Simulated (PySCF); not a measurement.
# Proton affinity of tert-butanol, site by site

Parent: tert-butanol, `CC(C)(C)O` (C4H10O). Atom numbers as in the mapped SMILES `[CH3:1][C:2]([CH3:3])([CH3:4])[OH:5]`.

These are calculated values, ωB97X-D3(BJ)/def2-TZVP in PySCF (grid level 2) at geometries from PBE0-D3(BJ)/def2-SVP. ωB97X-D3(BJ) is ωB97X-V with D3(BJ) in place of VV10. Thermal corrections: PBE0-D3(BJ)/def2-SVP frequencies, unscaled, ideal gas at 298.15 K and 1 bar, quasi-RRHO entropy.

```csv
site,product,PA / eV,GB / eV
O5 (hydroxyl oxygen),CC(C)(C)[OH2+],8.53,8.23
```

PA is −ΔH and GB is −ΔG of B + H⁺ → BH⁺ in the gas phase. Sites whose products fell apart, merged with another or lost in a GFN2-xTB screen aren't listed.

Measured values (NIST Chemistry WebBook, evaluated or the median of agreeing entries): proton affinity (−ΔH) 803 kJ/mol (computed 823, difference 21); gas-phase basicity (−ΔG) 772 kJ/mol (computed 794, difference 22).

Run with `OMP_NUM_THREADS=1 python redox_run.py task.json out` on 1 thread of Arm Neoverse V1, a shared host. Structures, frequencies and single points: 11 min of wall time.

Differences come from unrounded values, so a last digit can differ from that of the printed terms.
